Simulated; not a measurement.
For Ge (P6₃/mmc, No. 194, 4 atoms in the cell; start mp-1007760; another form than the element's usual one), PBE-D3(BJ) (plane waves, PAW) gives:

- lattice parameter a = 4.014 Å
- lattice parameter c = 6.625 Å

What does r²SCAN (plane waves, PAW) give for the same quantities?


- lattice constant a: 3.996 Å (drops by 0.4 %)
- lattice parameter c: 6.602 Å (falls by 0.3 %)

Changes are worked out from the printed values.

Unless a cell is named, each level is at its own relaxed cell (PBE-D3(BJ) 23.11, r²SCAN 22.82 Å³/atom).

Caveats: the relaxation could not lower the start's symmetry, so the cell can be a saddle point above a distorted one (PBE-D3(BJ), r²SCAN). The program's density-functional and Hartree–Fock values are scalar-relativistic unless marked +SOC, with PAW data made under PBE.

A start named mp-… is a Materials Project structure, which need not be a measured phase.
